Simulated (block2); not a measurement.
# NF3 (nitrogen trifluoride), step by step

Aim: a series of 14 runs (DMRG/STO-3G) of F3N. Input form: a Python script.

The results are computed with block2 0.5.4.

### Step 1. The structure to begin with

The species is NF3 (4 atoms), meant as a singlet with charge 0. SMILES: `FN(F)F`. The shape is that of a GFN2-xTB optimisation.

Bond lengths: F1–N2 1.359 Å, N2–F3 1.359 Å, N2–F4 1.359 Å. Angles: F1–N2–F3 103.3°, F1–N2–F4 103.2°, F3–N2–F4 103.2°.

### Step 2. A single-point energy at DMRG/STO-3G (start occupation bias 0.3) (run 1)

Contents of block2_dmrg.py:

```python
import numpy as np
from pyscf import gto, mcscf, mp, scf
from pyblock2._pyscf.ao2mo import integrals as itg
from pyblock2.driver.core import DMRGDriver, SymmetryTypes

mol = gto.M(atom=[
    ("F", (0.623050, -0.000560, 1.070480)),
    ("N", (0.341300, -0.071640, -0.257040)),
    ("F", (-0.635810, -1.014280, -0.318110)),
    ("F", (-0.328540, 1.086490, -0.495330)),
], basis="sto-3g", verbose=3)
print("basis functions: %d" % (mol.nao))
mf = scf.RHF(mol)
mf.conv_tol = 1e-10
mf.max_cycle = 200
mf.kernel()
if not mf.converged:
    mf = mf.newton().run(mf.mo_coeff, mf.mo_occ)
print(f"reference energy: {mf.e_tot:.10f}")
occ_no, mo = mcscf.addons.make_natural_orbitals(mp.MP2(mf, frozen=4).run())
mf.mo_coeff = mo
ncas, n_elec, spin, ecore, h1e, g2e, orb_sym = itg.get_rhf_integrals(mf, ncore=4, ncas=16, pg_symm=False, g2e_symm=1)
driver = DMRGDriver(scratch="./tmp", symm_type=SymmetryTypes.SU2, stack_mem=1500 << 20, n_threads=1)
idx = driver.orbital_reordering(h1e, g2e, method="fiedler")
print("orbital order:", idx.tolist())
h1e = h1e[np.ix_(idx, idx)]
g2e = g2e[np.ix_(idx, idx, idx, idx)]
orb_sym = np.array(orb_sym)[idx]
driver.initialize_system(n_sites=ncas, n_elec=n_elec, spin=spin, orb_sym=orb_sym)
mpo = driver.get_qc_mpo(h1e=h1e, g2e=g2e, ecore=ecore, iprint=0)
occs = np.array([1.7] * 13 + [0.3] * 3)[idx]
ket = driver.get_random_mps(tag="GS", bond_dim=4, nroots=1, occs=occs)
bond_dims = [4] * 3 + [5] * 4
noises = [0.0001] * 3 + [1e-05] * 4 + [0]
thrds = [1e-07] * 7
e = driver.dmrg(mpo, ket, n_sweeps=13, tol=1e-07, bond_dims=bond_dims, noises=noises, thrds=thrds, iprint=1)
ms, dws, es = driver.get_dmrg_results()
print("discarded weight: %.3e" % (dws[-1]))
print("final energy: %.10f" % (e))
dm1 = driver.get_1pdm(ket)
print("NOONs:", np.round(np.linalg.eigvalsh(dm1)[::-1], 5).tolist())
c_act = mf.mo_coeff[:, 4:20][:, idx]
dm_ao = c_act @ dm1 @ c_act.T + 2 * mf.mo_coeff[:, :4] @ mf.mo_coeff[:, :4].T
print("dipole / D:", np.round(scf.hf.dip_moment(mol, dm_ao, verbose=0), 4).tolist())
print("max block entropy: %.4f" % (max(driver.get_bipartite_entanglement(ket))))
csf, coef = driver.get_csf_coefficients(ket, cutoff=0.1, iprint=1)
print("leading coefficient squared: %.4f" % (np.max(np.abs(coef)) ** 2))
ci = mcscf.CASCI(mf, 16, (13, 13))
ci.fix_spin_(ss=0)
ci.fcisolver.conv_tol = 1e-10
ci.fcisolver.max_cycle = 200
ci.kernel()
print(f"E(FCI): {ci.e_tot:.10f}")
```

On the command line:

```
python block2_dmrg.py
```

The log of the run:

```text
basis functions: 20
converged SCF energy = -347.751881802412
reference energy: -347.7518818024
E(RMP2) = -347.855052128488  E_corr = -0.103170326075293
E(SCS-RMP2) = -347.865539774607  E_corr = -0.113657972194361
orbital order: [10, 15, 14, 13, 11, 12, 9, 1, 2, 0, 5, 4, 3, 7, 8, 6]

Sweep =    0 | Direction =  forward | Bond dimension =    4 | Noise =  1.00e-04 | Dav threshold =  1.00e-07
Time elapsed =      0.133 | E =    -347.3041656756 | DW = 4.96427e-03

Sweep =    1 | Direction = backward | Bond dimension =    4 | Noise =  1.00e-04 | Dav threshold =  1.00e-07
Time elapsed =      0.270 | E =    -347.3533907705 | DE = -4.92e-02 | DW = 6.81907e-03

[... 27 lines left out ...]
Sweep =   11 | Direction = backward | Bond dimension =    5 | Noise =  0.00e+00 | Dav threshold =  1.00e-08
Time elapsed =      1.751 | E =    -347.8169803474 | DE = -3.98e-05 | DW = 1.22918e-03

Sweep =   12 | Direction =  forward | Bond dimension =    5 | Noise =  0.00e+00 | Dav threshold =  1.00e-08
Time elapsed =      1.902 | E =    -347.8169783564 | DE = 1.99e-06 | DW = 1.22879e-03

ATTENTION: DMRG is not converged to desired tolerance of 1.00000e-07
discarded weight: 1.229e-03
final energy: -347.8169783564
NOONs: [1.99987, 1.99986, 1.99985, 1.99985, 1.99984, 1.99981, 1.99974, 1.99943, 1.99886, 1.99576, 1.99191, 1.97992, 1.96627, 0.03286, 0.01894, 0.01723]
dipole / D: [-0.3804, 0.105, 0.2794]
max block entropy: 0.1878
mps center changed (temporarily)
DTRIE T =      0.001
Number of CSF =          1 (cutoff =       0.1)
Sum of weights of included CSF =    0.965426783642395

CSF          0 2000222222222222  =   -0.982561338361323
leading coefficient squared: 0.9654
CASCI E = -347.894873991757  E(CI) = -157.105664949484  S^2 = 0.0000000
E(FCI): -347.8948739918
```

It took 29 s on 1 thread of Arm Neoverse V1, shared host; peak memory 0.32 GiB.


### Step 3. The energy at DMRG/STO-3G (start occupation bias 0.3) (run 2)

Contents of dmrg.py:

```python
import numpy as np
from pyscf import gto, mcscf, mp, scf
from pyblock2._pyscf.ao2mo import integrals as itg
from pyblock2.driver.core import DMRGDriver, SymmetryTypes

mol = gto.M(atom=[
    ("F", (0.623050, -0.000560, 1.070480)),
    ("N", (0.341300, -0.071640, -0.257040)),
    ("F", (-0.635810, -1.014280, -0.318110)),
    ("F", (-0.328540, 1.086490, -0.495330)),
], basis="sto-3g", charge=0, verbose=3, max_memory=2000)
print("nao                     : %d" % (mol.nao))
mf = scf.RHF(mol)
mf.conv_tol = 1e-10
mf.max_cycle = 200
mf.kernel()
if not mf.converged:
    mf = mf.newton().run(mf.mo_coeff, mf.mo_occ)
print("SCF energy              : %.10f" % (mf.e_tot))
# natural orbitals of MP2 give a compact matrix product state
occ_no, mo = mcscf.addons.make_natural_orbitals(mp.MP2(mf, frozen=4).run())
mf.mo_coeff = mo
ncas, n_elec, spin, ecore, h1e, g2e, orb_sym = itg.get_rhf_integrals(mf, ncore=4, ncas=16, pg_symm=False, g2e_symm=1)
driver = DMRGDriver(scratch="./tmp", symm_type=SymmetryTypes.SU2, stack_mem=1500 << 20, n_threads=1)
# order the orbitals along the chain
idx = driver.orbital_reordering(h1e, g2e, method="fiedler")
print("orbital order:", idx.tolist())
h1e = h1e[np.ix_(idx, idx)]
g2e = g2e[np.ix_(idx, idx, idx, idx)]
orb_sym = np.array(orb_sym)[idx]
driver.initialize_system(n_sites=ncas, n_elec=n_elec, spin=spin, orb_sym=orb_sym)
mpo = driver.get_qc_mpo(h1e=h1e, g2e=g2e, ecore=ecore, iprint=1)
occs = np.array([1.7] * 13 + [0.3] * 3)[idx]
ket = driver.get_random_mps(tag="GS", bond_dim=5, nroots=1, occs=occs)
bond_dims = [5] * 3 + [10] * 4
noises = [0.0001] * 3 + [1e-05] * 4 + [0]
thrds = [1e-07] * 7
e = driver.dmrg(mpo, ket, n_sweeps=13, tol=1e-07, bond_dims=bond_dims, noises=noises, thrds=thrds, iprint=1)
ms, dws, es = driver.get_dmrg_results()
print("max discarded weight    : %.3e" % (dws[-1]))
print("E(final)                : %.10f" % (e))
dm1 = driver.get_1pdm(ket)
print("NOONs                   :", np.round(np.linalg.eigvalsh(dm1)[::-1], 5).tolist())
c_act = mf.mo_coeff[:, 4:20][:, idx]
dm_ao = c_act @ dm1 @ c_act.T + 2 * mf.mo_coeff[:, :4] @ mf.mo_coeff[:, :4].T
print("dipole moment (debye)   :", np.round(scf.hf.dip_moment(mol, dm_ao, verbose=0), 4).tolist())
print("largest bipartite entropy: %.4f" % (max(driver.get_bipartite_entanglement(ket))))
csf, coef = driver.get_csf_coefficients(ket, cutoff=0.05, iprint=1)
print("c0^2                    : %.4f" % (np.max(np.abs(coef)) ** 2))
```

On the command line:

```
python dmrg.py
```

The log of the run:

```text
nao                     : 20
converged SCF energy = -347.751881802412
SCF energy              : -347.7518818024
E(RMP2) = -347.855052128488  E_corr = -0.103170326075293
E(SCS-RMP2) = -347.865539774607  E_corr = -0.113657972194361
orbital order: [10, 15, 14, 13, 11, 12, 9, 1, 2, 0, 5, 4, 3, 7, 8, 6]
integral symmetrize error =  0.0
integral cutoff error =  0.0
mpo terms =      37105

[... 43 lines left out ...]
Sweep =    7 | Direction = backward | Bond dimension =   10 | Noise =  0.00e+00 | Dav threshold =  1.00e-08
Time elapsed =      1.517 | E =    -347.8399076421 | DE = -1.13e-04 | DW = 1.54120e-03

Sweep =    8 | Direction =  forward | Bond dimension =   10 | Noise =  0.00e+00 | Dav threshold =  1.00e-08
Time elapsed =      1.738 | E =    -347.8399076417 | DE = 4.21e-10 | DW = 1.54136e-03

max discarded weight    : 1.541e-03
E(final)                : -347.8399076417
NOONs                   : [1.99987, 1.99984, 1.99984, 1.99983, 1.99969, 1.99947, 1.99947, 1.99863, 1.99861, 1.99371, 1.97564, 1.97549, 1.96073, 0.04027, 0.02959, 0.02931]
dipole moment (debye)   : [-0.3937, 0.084, 0.298]
largest bipartite entropy: 0.2532
mps center changed (temporarily)
DTRIE T =      0.001
Number of CSF =          4 (cutoff =      0.05)
Sum of weights of included CSF =    0.969465972086767

CSF          0 2000222222222222  =    0.974653127950912
CSF          1 +0+-2-2222222222  =    0.085151509978555
CSF          2 ++0--22222222222  =   -0.084660502183828
CSF          3 0002222222222222  =   -0.071407786554575
c0^2                    : 0.9499
```

Run time: 3.6 s. Hardware: 1 thread of Arm Neoverse V1, shared host; peak memory 0.26 GiB.

Runs 3 to 10 aren't shown in full; the table further down has their settings and results.

### Step 4. The doublet cation: the energy at DMRG/STO-3G (start occupation bias 0.1) (run 11)

Contents of block2_dmrg.py:

```python
import numpy as np
from pyscf import gto, mcscf, mp, scf
from pyblock2._pyscf.ao2mo import integrals as itg
from pyblock2.driver.core import DMRGDriver, SymmetryTypes

mol = gto.M(atom=[
    ("F", (0.623050, -0.000560, 1.070480)),
    ("N", (0.341300, -0.071640, -0.257040)),
    ("F", (-0.635810, -1.014280, -0.318110)),
    ("F", (-0.328540, 1.086490, -0.495330)),
], basis="sto-3g", charge=1, spin=1, verbose=4, max_memory=2000)
print("nao = %d" % (mol.nao))
mf = scf.ROHF(mol)
mf.conv_tol = 1e-10
mf.max_cycle = 200
mf.kernel()
if not mf.converged:
    mf = mf.newton().run(mf.mo_coeff, mf.mo_occ)
print(f"SCF energy = {mf.e_tot:.10f}")
occ_no, mo = mcscf.addons.make_natural_orbitals(mp.MP2(mf.to_uhf(), frozen=4).run())
mf.mo_coeff = mo
ncas, n_elec, spin, ecore, h1e, g2e, orb_sym = itg.get_rhf_integrals(mf, ncore=4, ncas=16, pg_symm=False, g2e_symm=1)
dmrg = DMRGDriver(scratch="./tmp", symm_type=SymmetryTypes.SU2, stack_mem=1500 << 20, n_threads=1)
idx = dmrg.orbital_reordering(h1e, g2e, method="fiedler")
print("orbital order:", idx.tolist())
h1e = h1e[np.ix_(idx, idx)]
g2e = g2e[np.ix_(idx, idx, idx, idx)]
orb_sym = np.array(orb_sym)[idx]
dmrg.initialize_system(n_sites=ncas, n_elec=n_elec, spin=spin, orb_sym=orb_sym)
mpo = dmrg.get_qc_mpo(h1e=h1e, g2e=g2e, ecore=ecore, iprint=0)
occs = np.array([1.9] * 12 + [1.0] * 1 + [0.1] * 3)[idx]
psi = dmrg.get_random_mps(tag="GS", bond_dim=17, nroots=1, occs=occs)
bond_dims = [17] * 3 + [35] * 4
noises = [0.0001] * 3 + [1e-05] * 4 + [0]
thrds = [1e-08] * 7
e = dmrg.dmrg(mpo, psi, n_sweeps=13, tol=1e-07, bond_dims=bond_dims, noises=noises, thrds=thrds, iprint=2)
ms, dws, es = dmrg.get_dmrg_results()
print("DW = %.3e" % (dws[-1]))
print("final energy = %.10f" % (e))
dm1 = dmrg.get_1pdm(psi)
print("NOONs =", np.round(np.linalg.eigvalsh(dm1)[::-1], 5).tolist())
c_act = mf.mo_coeff[:, 4:20][:, idx]
dm_ao = c_act @ dm1 @ c_act.T + 2 * mf.mo_coeff[:, :4] @ mf.mo_coeff[:, :4].T
print("dipole moment (debye) =", np.round(scf.hf.dip_moment(mol, dm_ao, verbose=0), 4).tolist())
print(f"max block entropy = {max(dmrg.get_bipartite_entanglement(psi)):.4f}")
```

On the command line:

```
python block2_dmrg.py
```

The log of the run:

```text
[INPUT] verbose = 4
[... 105 lines left out ...]
 --> Site =   10-  11 .. Mmps =   17 Ndav =   5 E =   -347.4955047279 Error = 3.56e-08 FLOPS = 7.65e+08 Tdav = 0.00 T = 0.02
[... 72 lines left out ...]
 <-- Site =    3-   4 .. Mmps =   35 Ndav =   9 E =   -347.5538489658 Error = 3.58e-05 FLOPS = 1.90e+09 Tdav = 0.01 T = 0.05
[... 72 lines left out ...]
 --> Site =   12-  13 .. Mmps =   35 Ndav =   1 E =   -347.5721266286 Error = 5.91e-10 FLOPS = 9.19e+08 Tdav = 0.00 T = 0.02
[... 72 lines left out ...]
 <-- Site =    1-   2 .. Mmps =   35 Ndav =   4 E =   -347.5728207458 Error = 1.06e-19 FLOPS = 9.46e+08 Tdav = 0.00 T = 0.02
[... 67 lines left out ...]
 --> Site =    9-  10 .. Mmps =   35 Ndav =   4 E =   -347.5729063081 Error = 5.74e-08 FLOPS = 2.30e+09 Tdav = 0.01 T = 0.08
 --> Site =   10-  11 .. Mmps =   35 Ndav =   3 E =   -347.5729063894 Error = 4.06e-16 FLOPS = 2.03e+09 Tdav = 0.00 T = 0.04
 --> Site =   11-  12 .. Mmps =   35 Ndav =   2 E =   -347.5729064115 Error = 5.70e-18 FLOPS = 1.65e+09 Tdav = 0.00 T = 0.03
 --> Site =   12-  13 .. Mmps =   29 Ndav =   1 E =   -347.5729064115 Error = 1.51e-20 FLOPS = 5.19e+08 Tdav = 0.00 T = 0.03
 --> Site =   13-  14 .. Mmps =   16 Ndav =   1 E =   -347.5729064115 Error = 9.03e-21 FLOPS = 3.69e+08 Tdav = 0.00 T = 0.02
 --> Site =   14-  15 .. Mmps =    6 Ndav =   1 E =   -347.5729064115 Error = 1.17e-21 FLOPS = 4.74e+07 Tdav = 0.00 T = 0.01
[... 8 lines left out ...]
ATTENTION: DMRG is not converged to desired tolerance of 1.000e-07
DW = 6.396e-04
final energy = -347.5744151994
NOONs = [1.99898, 1.99895, 1.99892, 1.99743, 1.99526, 1.99447, 1.98339, 1.97933, 1.97726, 1.97573, 1.94209, 1.93706, 1.0375, 0.06401, 0.06175, 0.05788]
dipole moment (debye) = [0.1989, 0.0192, -0.0764]
max block entropy = 0.5669
```

It took 12 s on 1 thread of Arm Neoverse V1, shared host; peak memory 0.26 GiB.

The iterations ended before the threshold was met.

Runs 12 to 13 aren't shown in full; the table further down has their settings and results.

### Step 5. The doublet cation: a single-point energy at DMRG/STO-3G (start occupation bias 0.1) (run 14)

Contents of job.py:

```python
import numpy as np
from pyscf import gto, mcscf, mp, scf
from pyblock2._pyscf.ao2mo import integrals as itg
from pyblock2.driver.core import DMRGDriver, SymmetryTypes

geom = [
    ("F", (0.623050, -0.000560, 1.070480)),
    ("N", (0.341300, -0.071640, -0.257040)),
    ("F", (-0.635810, -1.014280, -0.318110)),
    ("F", (-0.328540, 1.086490, -0.495330)),
]
mol = gto.M(
    atom=geom,
    basis="sto-3g",
    charge=1,
    spin=1,
    verbose=3,
)
print("basis functions                = %d" % (mol.nao))
mf = scf.ROHF(mol)
mf.conv_tol = 1e-10
mf.max_cycle = 200
mf.kernel()
if not mf.converged:
    mf = mf.newton().run(mf.mo_coeff, mf.mo_occ)
print("reference energy               = %.10f" % (mf.e_tot))
occ_no, mo = mcscf.addons.make_natural_orbitals(mp.MP2(mf.to_uhf(), frozen=4).run())
mf.mo_coeff = mo
ncas, n_elec, spin, ecore, h1e, g2e, orb_sym = itg.get_rhf_integrals(mf, ncore=4, ncas=16, pg_symm=False, g2e_symm=1)
drv = DMRGDriver(scratch="./tmp", symm_type=SymmetryTypes.SU2, stack_mem=1500 << 20, n_threads=1)
idx = drv.orbital_reordering(h1e, g2e, method="fiedler")
print("orbital order:", idx.tolist())
h1e = h1e[np.ix_(idx, idx)]
g2e = g2e[np.ix_(idx, idx, idx, idx)]
orb_sym = np.array(orb_sym)[idx]
drv.initialize_system(n_sites=ncas, n_elec=n_elec, spin=spin, orb_sym=orb_sym)
mpo = drv.get_qc_mpo(h1e=h1e, g2e=g2e, ecore=ecore, iprint=0)
occs = np.array([1.9] * 12 + [1.0] * 1 + [0.1] * 3)[idx]
mps = drv.get_random_mps(tag="GS", bond_dim=50, nroots=1, occs=occs)
bond_dims = [50] * 3 + [100] * 4
noises = [0.0001] * 3 + [1e-05] * 4 + [0]
thrds = [1e-08] * 7
e = drv.dmrg(mpo, mps, n_sweeps=13, tol=1e-07, bond_dims=bond_dims, noises=noises, thrds=thrds, iprint=2)
ms, dws, es = drv.get_dmrg_results()
print("max discarded weight           = %.3e" % (dws[-1]))
print(f"total energy                   = {e:.10f}")
dm1 = drv.get_1pdm(mps)
print("occupation numbers             =", np.round(np.linalg.eigvalsh(dm1)[::-1], 5).tolist())
c_act = mf.mo_coeff[:, 4:20][:, idx]
dm_ao = c_act @ dm1 @ c_act.T + 2 * mf.mo_coeff[:, :4] @ mf.mo_coeff[:, :4].T
print("dipole moment (debye)          =", np.round(scf.hf.dip_moment(mol, dm_ao, verbose=0), 4).tolist())
print("largest bipartite entropy      = %.4f" % (max(drv.get_bipartite_entanglement(mps))))
```

On the command line:

```
python job.py
```

The log of the run:

```text
basis functions                = 20
[... 34 lines left out ...]
 --> Site =   10-  11 .. Mmps =   50 Ndav =   7 E =   -347.5185864376 Error = 2.45e-09 FLOPS = 1.78e+09 Tdav = 0.01 T = 0.04
[... 72 lines left out ...]
 <-- Site =    3-   4 .. Mmps =  100 Ndav =   8 E =   -347.5869555471 Error = 2.60e-05 FLOPS = 3.43e+09 Tdav = 0.12 T = 0.23
[... 72 lines left out ...]
 --> Site =   12-  13 .. Mmps =  100 Ndav =   1 E =   -347.5893173053 Error = 1.39e-12 FLOPS = 1.89e+09 Tdav = 0.00 T = 0.06
[... 72 lines left out ...]
 <-- Site =    1-   2 .. Mmps =  100 Ndav =   1 E =   -347.5893430259 Error = 6.96e-20 FLOPS = 1.62e+09 Tdav = 0.00 T = 0.06
[... 67 lines left out ...]
 --> Site =    9-  10 .. Mmps =  100 Ndav =   2 E =   -347.5893463351 Error = 7.22e-17 FLOPS = 3.61e+09 Tdav = 0.04 T = 0.22
 --> Site =   10-  11 .. Mmps =  100 Ndav =   2 E =   -347.5893463422 Error = 2.13e-17 FLOPS = 3.31e+09 Tdav = 0.02 T = 0.13
 --> Site =   11-  12 .. Mmps =  100 Ndav =   1 E =   -347.5893463422 Error = 1.99e-18 FLOPS = 2.86e+09 Tdav = 0.00 T = 0.08
 --> Site =   12-  13 .. Mmps =   82 Ndav =   1 E =   -347.5893463422 Error = 3.23e-20 FLOPS = 1.87e+09 Tdav = 0.00 T = 0.05
 --> Site =   13-  14 .. Mmps =   43 Ndav =   1 E =   -347.5893463422 Error = 1.08e-20 FLOPS = 9.96e+08 Tdav = 0.00 T = 0.03
 --> Site =   14-  15 .. Mmps =   17 Ndav =   1 E =   -347.5893463422 Error = 2.86e-21 FLOPS = 2.09e+08 Tdav = 0.00 T = 0.01
[... 8 lines left out ...]
max discarded weight           = 1.935e-04
total energy                   = -347.5898857932
occupation numbers             = [1.99879, 1.99873, 1.99872, 1.99387, 1.99209, 1.99209, 1.97761, 1.97482, 1.9733, 1.97328, 1.93267, 1.93266, 1.04821, 0.07255, 0.07031, 0.07029]
dipole moment (debye)          = [0.1048, -0.0224, -0.0784]
largest bipartite entropy      = 0.7164
```

Wall time 47 s (1 thread of Arm Neoverse V1, shared host); peak memory 0.34 GiB.

### Step 6. Overview of the runs

| run | level | bond dims | bond dimension | davidson tol | partner | energy (Eh) | wall time |
| --- | --- | --- | --- | --- | --- | --- | --- |
| 1 | DMRG/STO-3G (start occupation bias 0.3) | (4, 5) | 5 | 1e-07 | base | not converged | 29 s |
| 2 | DMRG/STO-3G (start occupation bias 0.3) | (5, 10) | 10 | 1e-07 | base | -347.839908 | 3.6 s |
| 3 | DMRG/STO-3G (start occupation bias 0.3) | (10, 20) | 20 | 1e-07 | base | -347.888725 | 5.1 s |
| 4 | DMRG/STO-3G (start occupation bias 0.3) | (17, 35) | 35 | 1e-07 | base | -347.892962 | 7.5 s |
| 5 | DMRG/STO-3G (start occupation bias 0.3) | (25, 50) | 50 | 1e-07 | base | -347.893925 | 11 s |
| 6 | DMRG/STO-3G (start occupation bias 0.3) | (37, 75) | 75 | 1e-07 | base | -347.894639 | 18 s |
| 7 | DMRG/STO-3G (start occupation bias 0.3) | (50, 100) | 100 | 1e-07 | base | -347.894834 | 26 s |
| 8 | DMRG/STO-3G (start occupation bias 0.1) | (4, 5) | 5 | 1e-08 | cation | timeout | 90 s |
| 9 | DMRG/STO-3G (start occupation bias 0.1) | (5, 10) | 10 | 1e-08 | cation | -347.516156 | 4.2 s |
| 10 | DMRG/STO-3G (start occupation bias 0.1) | (10, 20) | 20 | 1e-08 | cation | -347.553994 | 5.7 s |
| 11 | DMRG/STO-3G (start occupation bias 0.1) | (17, 35) | 35 | 1e-08 | cation | not converged | 12 s |
| 12 | DMRG/STO-3G (start occupation bias 0.1) | (25, 50) | 50 | 1e-08 | cation | not converged | 18 s |
| 13 | DMRG/STO-3G (start occupation bias 0.1) | (37, 75) | 75 | 1e-08 | cation | -347.588316 | 32 s |
| 14 | DMRG/STO-3G (start occupation bias 0.1) | (50, 100) | 100 | 1e-08 | cation | -347.589886 | 47 s |

Convergence of the total energy of singlet NF3 with the bond dimension, against the last point:

| bond dimension | from the last (mEh) | wall time |
| --- | --- | --- |
| 10 | +54.926 | 3.6 s |
| 20 | +6.109 | 5.1 s |
| 35 | +1.872 | 7.5 s |
| 50 | +0.909 | 11 s |
| 75 | +0.195 | 18 s |
| 100 | +0.000 | 26 s |

Convergence of the dipole moment (of the density that the program reports) of singlet NF3 with the bond dimension, against the last point:

| bond dimension | from the last (D) | wall time |
| --- | --- | --- |
| 10 | -0.0632 | 3.6 s |
| 20 | -0.0035 | 5.1 s |
| 35 | -0.0092 | 7.5 s |
| 50 | -0.0042 | 11 s |
| 75 | +0.0001 | 18 s |
| 100 | +0.0000 | 26 s |

### Step 7. Results

| quantity | value |
| --- | --- |
| doublet cation, run 14: total energy | -347.58989 Eh |

What this shows: For the total energy of singlet NF3 to stay within 10 mEh of the last point, 20 is the least that serves (5.1 s against 26 s). For the total energy of singlet NF3 to stay within 2 mEh of the last point, 35 is the least that serves (7.5 s against 26 s). For the dipole moment (of the density that the program reports) of singlet NF3 to stay within 0.02 D of the last point, 20 is the least that serves (5.1 s against 26 s). For the dipole moment (of the density that the program reports) of singlet NF3 to stay within 0.005 D of the last point, 50 is the least that serves (11 s against 26 s). In runs 2, 3, 4, 5, 6, 7, 9, 10 and more the basis is minimal, so dipoles, gaps and forces are rough. All runs together took 5.2 min, the longest 90 s. 
